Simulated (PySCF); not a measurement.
# From one method to the next for CN⁺ (triplet), part 2 of 3

PySCF 2.14.0; each run moves one setting of the base script, with the edits that it forces.

## Step 3: Wb97x

Run 1 changes functional: pbesol → wb97x.

Contents of input.py:

```python
from pyscf import gto, dft

mol = gto.M(
    atom='C 0 0 0; N 0 0 1.187',
    basis='6-31+g*',
    charge=1,
    spin=2,
    verbose=4,
)
mf = dft.UKS(mol, xc='wb97x')
mf.kernel()
mf.analyze()
print('orbital energies (hartree):', [e[max(0, n-3):n+3].round(4) for e, n in zip(mf.mo_energy, mol.nelec)])
```

Command:

```sh
OMP_NUM_THREADS=1 python input.py
```

Output:

```text
[... 37 set-up lines left out, the same as in an earlier log ...]
XC functionals = wb97x
    J.-D. Chai and M. Head-Gordon.,  J. Chem. Phys. 128, 084106 (2008)
[... 11 set-up lines left out, the same as in an earlier log ...]
init E= -92.6819163188531
[... the frontier-level lines of each cycle are left out ...]

cycle= 1 E= -92.0773482692004  delta_E= 0.605  |g|= 0.347  |ddm|= 1.14
cycle= 2 E= -92.1586604557745  delta_E= -0.0813  |g|= 0.107  |ddm|= 0.42
cycle= 3 E= -92.1642829092729  delta_E= -0.00562  |g|= 0.0692  |ddm|= 0.151
cycle= 4 E= -92.1667967138947  delta_E= -0.00251  |g|= 0.0238  |ddm|= 0.0577
cycle= 5 E= -92.1682652157268  delta_E= -0.00147  |g|= 0.0148  |ddm|= 0.0553
cycle= 6 E= -92.169301001293  delta_E= -0.00104  |g|= 0.00707  |ddm|= 0.0667
cycle= 7 E= -92.1695874009787  delta_E= -0.000286  |g|= 0.0031  |ddm|= 0.0455
cycle= 8 E= -92.1696272075113  delta_E= -3.98e-05  |g|= 0.00152  |ddm|= 0.0113
cycle= 9 E= -92.1696372179882  delta_E= -1e-05  |g|= 0.00087  |ddm|= 0.00877
cycle= 10 E= -92.169638801989  delta_E= -1.58e-06  |g|= 0.000204  |ddm|= 0.00297
cycle= 11 E= -92.1696389020363  delta_E= -1e-07  |g|= 6.8e-05  |ddm|= 0.000828
cycle= 12 E= -92.169638913485  delta_E= -1.14e-08  |g|= 2.23e-05  |ddm|= 0.000284
cycle= 13 E= -92.1696389145387  delta_E= -1.05e-09  |g|= 5.48e-06  |ddm|= 8.18e-05
cycle= 14 E= -92.1696389146968  delta_E= -1.58e-10  |g|= 5.28e-06  |ddm|= 1.25e-05
Extra cycle  E= -92.1696389148483  delta_E= -1.51e-10  |g|= 5.29e-06  |ddm|= 1.17e-05
converged SCF energy = -92.1696389148483  <S^2> = 2.0097139  2S+1 = 3.0064689
**** SCF Summaries ****
Total Energy =                         -92.169638914848306
Nuclear Repulsion Energy =              18.724046216208929
One-electron Energy =                 -156.029977782687752
Two-electron Energy =                   45.136292651630512
Two-electron Coulomb Energy =           56.922654557124446
DFT Exchange-Correlation Energy =      -11.786361905493932
**** MO energy ****
                             alpha | beta                alpha | beta
MO #1   energy= -14.9348778268071  | -14.9252632857345  occ= 1 | 1
MO #2   energy= -10.8558933611506  | -10.8391413938795  occ= 1 | 1
MO #3   energy= -1.53725871911591  | -1.46556954407409  occ= 1 | 1
MO #4   energy= -1.01379466589714  | -0.911047766039645 occ= 1 | 1
MO #5   energy= -0.941243596272415 | -0.870164442166767 occ= 1 | 1
MO #6   energy= -0.903075595496012 | -0.541068730039366 occ= 1 | 0
MO #7   energy= -0.900433367611133 | -0.506779077739163 occ= 1 | 0
MO #8   energy= -0.330128259797207 | -0.254648627428445 occ= 0 | 0
MO #9   energy= -0.299807643710863 | -0.218914164360883 occ= 0 | 0
MO #10  energy= -0.106217793873633 | -0.0837952664969053 occ= 0 | 0
MO #11  energy= -0.0719339779471807 | -0.0502425517790086 occ= 0 | 0
MO #12  energy= -0.070142709267115 | -0.0404849894814542 occ= 0 | 0
MO #13  energy= -0.0635642865580217 | -0.0391359766123533 occ= 0 | 0
MO #14  energy= 0.0161753378743157 | 0.0251959985839414 occ= 0 | 0
MO #15  energy= 0.0356771111299121 | 0.050520262249119  occ= 0 | 0
MO #16  energy= 0.043332014623731  | 0.0573118206333665 occ= 0 | 0
MO #17  energy= 0.0926604837072285 | 0.102266210963557  occ= 0 | 0
MO #18  energy= 0.192029499749865  | 0.210392684137066  occ= 0 | 0
MO #19  energy= 0.408804971450722  | 0.428932206006954  occ= 0 | 0
MO #20  energy= 0.417780806856804  | 0.436241402514689  occ= 0 | 0
MO #21  energy= 0.4325344918419    | 0.489865964148229  occ= 0 | 0
MO #22  energy= 0.649813153238914  | 0.688737519628068  occ= 0 | 0
MO #23  energy= 0.679846244760783  | 0.703832174486741  occ= 0 | 0
MO #24  energy= 0.699903112813069  | 0.713383741525799  occ= 0 | 0
MO #25  energy= 0.812818124484188  | 0.837845688605992  occ= 0 | 0
MO #26  energy= 1.11872320848      | 1.13788901824365   occ= 0 | 0
MO #27  energy= 1.14573648163277   | 1.22939995663842   occ= 0 | 0
MO #28  energy= 1.15595006626892   | 1.22974487814423   occ= 0 | 0
MO #29  energy= 1.1576931108777    | 1.24204759252598   occ= 0 | 0
MO #30  energy= 1.1789801902495    | 1.24812099056188   occ= 0 | 0
MO #31  energy= 1.58755752448306   | 1.65159400579174   occ= 0 | 0
MO #32  energy= 1.58841833420572   | 1.6523768582901    occ= 0 | 0
MO #33  energy= 2.03960417027018   | 2.12252982943166   occ= 0 | 0
MO #34  energy= 2.19689629413198   | 2.28165296604356   occ= 0 | 0
MO #35  energy= 2.22734779716658   | 2.28272486294226   occ= 0 | 0
MO #36  energy= 2.55724398004433   | 2.60685080683511   occ= 0 | 0

To work with the spin densities directly, `use mulliken_meta_spin()` only printing them here.

 ** Mulliken spin pop alpha/beta on meta-lowdin orthogonal AOs **
 ** Mulliken Spin Density (per AO)  **
spin_pop of  0 C 1s       -0.00001
spin_pop of  0 C 2s        0.38646
spin_pop of  0 C 3s        0.00287
spin_pop of  0 C 4s        0.00033
spin_pop of  0 C 2px       0.28391
spin_pop of  0 C 2py       0.21613
spin_pop of  0 C 2pz       0.45055
spin_pop of  0 C 3px       0.00568
spin_pop of  0 C 3py       0.00472
spin_pop of  0 C 3pz       0.00975
spin_pop of  0 C 4px       0.00001
spin_pop of  0 C 4py       0.00000
spin_pop of  0 C 4pz       0.00008
spin_pop of  0 C 3dxy      0.00004
spin_pop of  0 C 3dyz      0.00023
spin_pop of  0 C 3dz^2     0.00041
spin_pop of  0 C 3dxz      0.00095
spin_pop of  0 C 3dx2-y2    0.00000
spin_pop of  1 N 1s       -0.00000
spin_pop of  1 N 2s        0.01754
spin_pop of  1 N 3s        0.00196
spin_pop of  1 N 4s        0.00012
spin_pop of  1 N 2px       0.30329
spin_pop of  1 N 2py       0.17495
spin_pop of  1 N 2pz       0.12471
spin_pop of  1 N 3px       0.00300
spin_pop of  1 N 3py       0.00244
spin_pop of  1 N 3pz       0.00231
spin_pop of  1 N 4px       0.00073
spin_pop of  1 N 4py       0.00053
spin_pop of  1 N 4pz       0.00085
spin_pop of  1 N 3dxy      0.00011
spin_pop of  1 N 3dyz      0.00136
spin_pop of  1 N 3dz^2     0.00192
spin_pop of  1 N 3dxz      0.00208
spin_pop of  1 N 3dx2-y2    0.00000
 ** Mulliken Spin Density (per atom)  **
spin density of  0 C =      1.36211
spin density of  1 N =      0.63789
 ** Mulliken pop alpha/beta on meta-lowdin orthogonal AOs **
 ** Mulliken pop       alpha | beta **
pop of  0 C 1s        0.99996 | 0.99997
pop of  0 C 2s        0.78466 | 0.39820
pop of  0 C 3s        0.00722 | 0.00435
pop of  0 C 4s        0.00063 | 0.00030
pop of  0 C 2px       0.43519 | 0.15128
pop of  0 C 2py       0.44269 | 0.22657
pop of  0 C 2pz       0.62670 | 0.17615
pop of  0 C 3px       0.00726 | 0.00158
pop of  0 C 3py       0.00708 | 0.00236
pop of  0 C 3pz       0.01646 | 0.00671
pop of  0 C 4px       0.00003 | 0.00002
pop of  0 C 4py       0.00003 | 0.00002
pop of  0 C 4pz       0.00044 | 0.00037
pop of  0 C 3dxy      0.00006 | 0.00002
pop of  0 C 3dyz      0.00216 | 0.00192
pop of  0 C 3dz^2     0.00205 | 0.00163
pop of  0 C 3dxz      0.00224 | 0.00129
pop of  0 C 3dx2-y2    0.00000 | 0.00000
pop of  1 N 1s        0.99996 | 0.99997
pop of  1 N 2s        0.81717 | 0.79963
pop of  1 N 3s        0.00784 | 0.00588
pop of  1 N 4s        0.00029 | 0.00017
pop of  1 N 2px       0.54723 | 0.24395
pop of  1 N 2py       0.54033 | 0.36539
pop of  1 N 2pz       0.72403 | 0.59932
pop of  1 N 3px       0.00372 | 0.00072
pop of  1 N 3py       0.00352 | 0.00108
pop of  1 N 3pz       0.00529 | 0.00297
pop of  1 N 4px       0.00104 | 0.00031
pop of  1 N 4py       0.00099 | 0.00046
pop of  1 N 4pz       0.00086 | 0.00001
pop of  1 N 3dxy      0.00015 | 0.00004
pop of  1 N 3dyz      0.00320 | 0.00184
pop of  1 N 3dz^2     0.00622 | 0.00430
pop of  1 N 3dxz      0.00330 | 0.00123
pop of  1 N 3dx2-y2    0.00001 | 0.00000
In total             7.00000 | 5.00000
 ** Mulliken atomic charges   ( Nelec_alpha | Nelec_beta ) **
charge of  0C =      0.69243  (     3.33484      1.97273 )
charge of  1N =      0.30757  (     3.66516      3.02727 )

WARN: System has nonzero charge 1; the dipole moment is origin-dependent.
Location of origin: [0. 0. 0.]

Dipole moment(X, Y, Z, Debye): -0.00000, -0.00000,  1.00872
orbital energies (hartree): [array([-0.9412, -0.9031, -0.9004, -0.3301, -0.2998, -0.1062]), array([-1.4656, -0.911 , -0.8702, -0.5411, -0.5068, -0.2546])]
```

It took 2.1 s on 1 thread of Arm Neoverse V2, shared host.

Result: E(SCF) = -92.169639 Eh, 14 cycles, ⟨S²⟩ = 2.010.

## Step 4: X3lyp

Run 2 changes functional: pbesol → x3lyp.

Contents of input.py:

```python
from pyscf import gto, dft

mol = gto.M(
    atom='C 0 0 0; N 0 0 1.187',
    basis='6-31+g*',
    charge=1,
    spin=2,
    verbose=4,
)
mf = dft.UKS(mol, xc='x3lyp')
mf.kernel()
mf.analyze()
print('orbital energies (hartree):', [e[max(0, n-3):n+3].round(4) for e, n in zip(mf.mo_energy, mol.nelec)])
```

Command:

```sh
OMP_NUM_THREADS=1 python input.py
```

Output:

```text
[... 37 set-up lines left out, the same as in an earlier log ...]
XC functionals = x3lyp
    X. Xu and W. A. Goddard.,  Proc. Natl. Acad. Sci. U. S. A. 101, 2673 (2004)
[... 11 set-up lines left out, the same as in an earlier log ...]
init E= -92.7731014175227
[... the frontier-level lines of each cycle are left out ...]

cycle= 1 E= -92.0891993883605  delta_E= 0.684  |g|= 0.304  |ddm|= 1.17
cycle= 2 E= -92.1215256037963  delta_E= -0.0323  |g|= 0.255  |ddm|= 0.509
cycle= 3 E= -92.1249802300959  delta_E= -0.00345  |g|= 0.262  |ddm|= 0.381
cycle= 4 E= -92.1577594892266  delta_E= -0.0328  |g|= 0.0122  |ddm|= 0.181
cycle= 5 E= -92.158061140194  delta_E= -0.000302  |g|= 0.00764  |ddm|= 0.0327
cycle= 6 E= -92.1581834095961  delta_E= -0.000122  |g|= 0.003  |ddm|= 0.022
cycle= 7 E= -92.158222651397  delta_E= -3.92e-05  |g|= 0.000808  |ddm|= 0.0184
cycle= 8 E= -92.1582251846069  delta_E= -2.53e-06  |g|= 0.000247  |ddm|= 0.00374
cycle= 9 E= -92.1582254244462  delta_E= -2.4e-07  |g|= 4.92e-05  |ddm|= 0.0011
cycle= 10 E= -92.1582254316899  delta_E= -7.24e-09  |g|= 1.37e-05  |ddm|= 0.000211
cycle= 11 E= -92.1582254320098  delta_E= -3.2e-10  |g|= 5.35e-06  |ddm|= 4.78e-05
Extra cycle  E= -92.1582254319414  delta_E= 6.84e-11  |g|= 1.31e-05  |ddm|= 1.36e-05
converged SCF energy = -92.1582254319414  <S^2> = 2.0048158  2S+1 = 3.0032088
**** SCF Summaries ****
Total Energy =                         -92.158225431941361
Nuclear Repulsion Energy =              18.724046216208929
One-electron Energy =                 -156.027840473261051
Two-electron Energy =                   45.145568825110757
Two-electron Coulomb Energy =           56.915145964150959
DFT Exchange-Correlation Energy =      -11.769577139040198
**** MO energy ****
                             alpha | beta                alpha | beta
MO #1   energy= -14.8942141160591  | -14.8779394370573  occ= 1 | 1
MO #2   energy= -10.8007676825096  | -10.7756462930567  occ= 1 | 1
MO #3   energy= -1.42230181853835  | -1.3537094938089   occ= 1 | 1
MO #4   energy= -0.903150616408016 | -0.811441874458063 occ= 1 | 1
MO #5   energy= -0.840219679835146 | -0.772835091949469 occ= 1 | 1
MO #6   energy= -0.802267548987182 | -0.650825468152903 occ= 1 | 0
MO #7   energy= -0.796658624350818 | -0.606532691693681 occ= 1 | 0
MO #8   energy= -0.43299220445646  | -0.36168453310583  occ= 0 | 0
MO #9   energy= -0.399479881591772 | -0.328213330733541 occ= 0 | 0
MO #10  energy= -0.17343098169582  | -0.160711719812884 occ= 0 | 0
MO #11  energy= -0.127581433259906 | -0.119511230186567 occ= 0 | 0
MO #12  energy= -0.125968060249035 | -0.119001972184957 occ= 0 | 0
MO #13  energy= -0.121832874827607 | -0.116510406868505 occ= 0 | 0
MO #14  energy= -0.0586806558821413 | -0.0535923034972345 occ= 0 | 0
MO #15  energy= -0.0271507098097787 | -0.0207469708638373 occ= 0 | 0
MO #16  energy= -0.0221682548685442 | -0.0175271529822121 occ= 0 | 0
MO #17  energy= 0.0334128367232598 | 0.0418322618240459 occ= 0 | 0
MO #18  energy= 0.0976248062995655 | 0.135887804617768  occ= 0 | 0
MO #19  energy= 0.302193227367827  | 0.33090638516826   occ= 0 | 0
MO #20  energy= 0.315886684503513  | 0.336124301061668  occ= 0 | 0
MO #21  energy= 0.32276445662535   | 0.379376989945892  occ= 0 | 0
MO #22  energy= 0.548183491072805  | 0.586163359998033  occ= 0 | 0
MO #23  energy= 0.57077236118341   | 0.602000837062067  occ= 0 | 0
MO #24  energy= 0.5963780028978    | 0.614766631515253  occ= 0 | 0
MO #25  energy= 0.706810402772694  | 0.736596876584545  occ= 0 | 0
MO #26  energy= 1.01126964951609   | 1.03935262744418   occ= 0 | 0
MO #27  energy= 1.04202052357925   | 1.11843372813491   occ= 0 | 0
MO #28  energy= 1.06027622975865   | 1.12293934644721   occ= 0 | 0
MO #29  energy= 1.06117994338276   | 1.12711070459335   occ= 0 | 0
MO #30  energy= 1.07624811435954   | 1.13988341864654   occ= 0 | 0
MO #31  energy= 1.48426342929095   | 1.53804364079679   occ= 0 | 0
MO #32  energy= 1.4844935872336    | 1.54288106408793   occ= 0 | 0
MO #33  energy= 1.93655212406052   | 2.01396316166292   occ= 0 | 0
MO #34  energy= 2.09165056747801   | 2.1688292418676    occ= 0 | 0
MO #35  energy= 2.12320659279832   | 2.17759427063122   occ= 0 | 0
MO #36  energy= 2.43982575300869   | 2.49122982153054   occ= 0 | 0

To work with the spin densities directly, `use mulliken_meta_spin()` only printing them here.

 ** Mulliken spin pop alpha/beta on meta-lowdin orthogonal AOs **
 ** Mulliken Spin Density (per AO)  **
spin_pop of  0 C 1s       -0.00001
spin_pop of  0 C 2s        0.36826
spin_pop of  0 C 3s        0.00213
spin_pop of  0 C 4s        0.00024
spin_pop of  0 C 2px       0.18428
spin_pop of  0 C 2py       0.27371
spin_pop of  0 C 2pz       0.43511
spin_pop of  0 C 3px       0.00333
spin_pop of  0 C 3py       0.00476
spin_pop of  0 C 3pz       0.00983
spin_pop of  0 C 4px       0.00001
spin_pop of  0 C 4py       0.00001
spin_pop of  0 C 4pz       0.00017
spin_pop of  0 C 3dxy      0.00004
spin_pop of  0 C 3dyz      0.00095
spin_pop of  0 C 3dz^2     0.00059
spin_pop of  0 C 3dxz      0.00016
spin_pop of  0 C 3dx2-y2    0.00000
spin_pop of  1 N 1s       -0.00000
spin_pop of  1 N 2s        0.02790
spin_pop of  1 N 3s        0.00212
spin_pop of  1 N 4s        0.00009
spin_pop of  1 N 2px       0.18328
spin_pop of  1 N 2py       0.34098
spin_pop of  1 N 2pz       0.14793
spin_pop of  1 N 3px       0.00196
spin_pop of  1 N 3py       0.00268
spin_pop of  1 N 3pz       0.00262
spin_pop of  1 N 4px       0.00036
spin_pop of  1 N 4py       0.00056
spin_pop of  1 N 4pz       0.00076
spin_pop of  1 N 3dxy      0.00011
spin_pop of  1 N 3dyz      0.00189
spin_pop of  1 N 3dz^2     0.00208
spin_pop of  1 N 3dxz      0.00107
spin_pop of  1 N 3dx2-y2    0.00001
 ** Mulliken Spin Density (per atom)  **
spin density of  0 C =      1.28359
spin density of  1 N =      0.71641
 ** Mulliken pop alpha/beta on meta-lowdin orthogonal AOs **
 ** Mulliken pop       alpha | beta **
pop of  0 C 1s        0.99995 | 0.99996
pop of  0 C 2s        0.78303 | 0.41478
pop of  0 C 3s        0.00720 | 0.00508
pop of  0 C 4s        0.00061 | 0.00037
pop of  0 C 2px       0.42916 | 0.24488
pop of  0 C 2py       0.42030 | 0.14659
pop of  0 C 2pz       0.62432 | 0.18921
pop of  0 C 3px       0.00640 | 0.00307
pop of  0 C 3py       0.00659 | 0.00184
pop of  0 C 3pz       0.01630 | 0.00646
pop of  0 C 4px       0.00001 | 0.00000
pop of  0 C 4py       0.00002 | 0.00000
pop of  0 C 4pz       0.00048 | 0.00031
pop of  0 C 3dxy      0.00006 | 0.00002
pop of  0 C 3dyz      0.00200 | 0.00105
pop of  0 C 3dz^2     0.00218 | 0.00159
pop of  0 C 3dxz      0.00192 | 0.00176
pop of  0 C 3dx2-y2    0.00000 | 0.00000
pop of  1 N 1s        0.99996 | 0.99996
pop of  1 N 2s        0.81724 | 0.78934
pop of  1 N 3s        0.00824 | 0.00612
pop of  1 N 4s        0.00021 | 0.00012
pop of  1 N 2px       0.55575 | 0.37247
pop of  1 N 2py       0.56394 | 0.22297
pop of  1 N 2pz       0.72737 | 0.57944
pop of  1 N 3px       0.00322 | 0.00126
pop of  1 N 3py       0.00344 | 0.00076
pop of  1 N 3pz       0.00554 | 0.00292
pop of  1 N 4px       0.00072 | 0.00036
pop of  1 N 4py       0.00077 | 0.00021
pop of  1 N 4pz       0.00078 | 0.00002
pop of  1 N 3dxy      0.00015 | 0.00004
pop of  1 N 3dyz      0.00293 | 0.00104
pop of  1 N 3dz^2     0.00634 | 0.00426
pop of  1 N 3dxz      0.00282 | 0.00174
pop of  1 N 3dx2-y2    0.00001 | 0.00000
In total             7.00000 | 5.00000
 ** Mulliken atomic charges   ( Nelec_alpha | Nelec_beta ) **
charge of  0C =      0.68247  (     3.30056      2.01697 )
charge of  1N =      0.31753  (     3.69944      2.98303 )

WARN: System has nonzero charge 1; the dipole moment is origin-dependent.
Location of origin: [0. 0. 0.]

Dipole moment(X, Y, Z, Debye): -0.00000, -0.00000,  1.16898
orbital energies (hartree): [array([-0.8402, -0.8023, -0.7967, -0.433 , -0.3995, -0.1734]), array([-1.3537, -0.8114, -0.7728, -0.6508, -0.6065, -0.3617])]
```

It took 1.7 s on 1 thread of Arm Neoverse V2, shared host.

Outcome: E(SCF) = -92.158225 Eh, 11 cycles, ⟨S²⟩ = 2.005.

[end of part 2 of 3]
